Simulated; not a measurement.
Debugging a ladder of basis sets of BClH2O, SMILES OBCl (the Python package of the program (0.2.0)).

Contents of `bclh2o.xyz`:
```text
5

O    -0.83130   -0.60960   -0.49160
B     0.37740   -0.07780    0.04480
Cl    1.02580    1.54970   -0.51960
H    -1.49840   -0.20430    0.10850
H     0.97640   -0.73170    0.81650
```

The script, `basis_bclh2o.py`:
```python
# -*- coding: utf-8 -*-
"""Basis-set convergence for BClH2O."""

import logging
import sys

import dft

logging.basicConfig(stream=sys.stdout, format="%(levelname)s:%(name)s:%(message)s")
log = logging.getLogger("bclh2o")
log.setLevel(logging.INFO)

molecule = dft.Crystal.molecule_from_extxyz("bclh2o.xyz")

job = molecule.calculation()
job = job.correlation("mp2")
job = job.occupations("fermi_dirac", width=0.1)

energies = {}
for basis in ["cc-pVDZ", "cc-pVTZ"]:
    rep = job.basis(gaussian=basis).run(threads=1, pin="off").report
    size = rep["n_frozen"] + rep["n_occupied"][0] + rep["n_virtual"][0]
    energies[basis] = (rep["reference_energy_ev"] / 27.211386246, rep["free_energy_ev"] / 27.211386246)
    log.info(f"{basis:14s} {size:4d} orbitals  reference {energies[basis][0]:14.6f} Ha  total {energies[basis][1]:14.6f} Ha")

# correlation energy at the basis limit from E(X) = E + A / X^3
small, large = (energies[b][1] - energies[b][0] for b in ("cc-pVDZ", "cc-pVTZ"))
limit = (3 ** 3 * large - 2 ** 3 * small) / (3 ** 3 - 2 ** 3)
log.info(f"correlation energy: {small:.6f} and {large:.6f} Ha, extrapolated {limit:.6f} Ha")
log.info(f"share caught by the larger set: {100 * large / limit:.1f} %")
```

```console
$ python basis_bclh2o.py
Traceback (most recent call last):
  File "basis_bclh2o.py", line 21, in <module>
    rep = job.basis(gaussian=basis).run(threads=1, pin="off").report
          ~~~~~~~~~~~~~~~~~~~~~~~~~~~~~^^^^^^^^^^^^^^^^^^^^^^
  ...
dft.RefusalError: invalid value for `basis.gaussian`: such a run doesn't read scf.occupations; remove what it names
$ echo $?
1
```
(Library frames cut from the traceback.)

What is wrong, and how is it mended?

The fault: in this program a Gaussian-basis run takes no smearing. The correction:

```diff
--- before
+++ after
@@ -14,5 +14,3 @@
 
-job = molecule.calculation()
-job = job.correlation("mp2")
-job = job.occupations("fermi_dirac", width=0.1)
+job = molecule.calculation().correlation("mp2")
```

With that change:

Running `python basis_bclh2o.py` prints:
```text
INFO:bclh2o:cc-pVDZ          56 orbitals  reference    -560.288304 Ha  total    -560.696217 Ha
INFO:bclh2o:cc-pVTZ         122 orbitals  reference    -560.336806 Ha  total    -560.867881 Ha
INFO:bclh2o:correlation energy: -0.407912 and -0.531075 Ha, extrapolated -0.582933 Ha
INFO:bclh2o:share caught by the larger set: 91.1 %
```

What to keep in mind:
- The drop along the ladder measures the basis error, and is no property of the molecule.
- The geometry is a force-field or estimated start, not a minimum of this method, and the last set is no limit. Much of the fall in a total is atomic energy, which cancels in bond and reaction energies.
- Inner cores stay frozen, so this is valence correlation.
- For Al to Cl the sets with a tight d function, cc-pV(X+d)Z, are usual.
- An extrapolation from small basis sets is rough.
- Run time: 1.6 s on 1 thread of Arm Neoverse V2, with other jobs on the host, peak memory 0.23 GiB.
